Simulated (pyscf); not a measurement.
This saddle point was located with ωB97X-D3(BJ)/def2-SVP in PySCF.

```
C
F 1 1.3037
C 1 1.3211 2 127.57
F 3 1.3141 1 123.41 2 179.93
F 3 1.3200 4 112.43 1 -179.98
F 1 1.6338 2 111.92 3 179.88
H 6 1.2247 2 147.32 1 179.74
```
Charge 0, spin multiplicity 2.

Surface: doublet, charge 0. Lowest wavenumbers (cm⁻¹): 2027i, 117, 151, 251, 259.

Problem. Which two sides does it connect, and which bonds change?

Solution. F–C(F)=C(F)–F + H• <-> HF + F–C•=C(F)–F, an atom transfer read from left to right: C–F broken and F–H formed. At ωB97M-D3(BJ)/def2-TZVP it lies +169.0 kJ/mol from the left side and +203.5 kJ/mol from the right (each side as separated species at their lowest minima found). This is the saddle that the search found; another between the same sides may lie lower. The angle at the transferred F is 177°.
